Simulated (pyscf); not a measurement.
6 group-13 steps of one kind (multi-bond step, closed-shell): barrier in kJ/mol, from the separated reactants or the lowest minimum found. PySCF, gas phase, ωB97X-D3(BJ)/def2-SVP geometries. Functionals in def2-TZVP; the last column is ωB97M-D3(BJ)/def2-TZVP. Rows were drawn at random from the steps of this kind and element class whose saddle was verified and whose references are stable.

```
step                                     PBE  PBE0-D3(BJ)  M06-2X  ωB97M-D3(BJ)
-------------------------------------  -----  -----------  ------  ------------
H₂B–CH₂–F + H₂ -> H₂B–CH₃ + HF          83.5         98.9   127.3         105.7
H₂B–CH₂–Cl + H₂ → H₂B–CH₃ + HCl        117.8        131.4   160.8         143.2
H₃C–BH–OH + H₂ -> CH₄ + H₂B–OH         293.1        310.0   333.6         329.8
H₂B–CH₃ + H₂ → CH₄ + BH₃               202.2        218.8   243.8         236.9
InH [singlet] + H₂ + H₂ → InH₃ + H₂    157.8        171.6   216.1         205.5
H₂C=CH–OH + H₂B–OH → HO–BH–CH₂–CH₂–OH  281.8        286.5   300.9         290.0
```

Differences from the last column (kJ/mol): PBE: mean -29.1, median -30.1, mean size 29.1, lower in 6 of 6; PBE0-D3(BJ): mean -15.6, median -15.0, mean size 15.6, lower in 6 of 6; M06-2X: mean +12.0, median +10.8, mean size 12.0, lower in 0 of 6. PBE is closest for row 6 (8.1 kJ/mol apart) and farthest for row 5 (47.7 kJ/mol). PBE, r²SCAN and M06-2X carry no added dispersion term. The last column is a level with limits of its own. Each barrier is that of the saddle found, which need not be the easiest route between the same ends: row 6 is a hydroboration, whose usual four-centre addition of B–H across C=C has a far lower barrier than the one listed. Elements past Kr carry the def2 core potentials, without spin-orbit coupling.
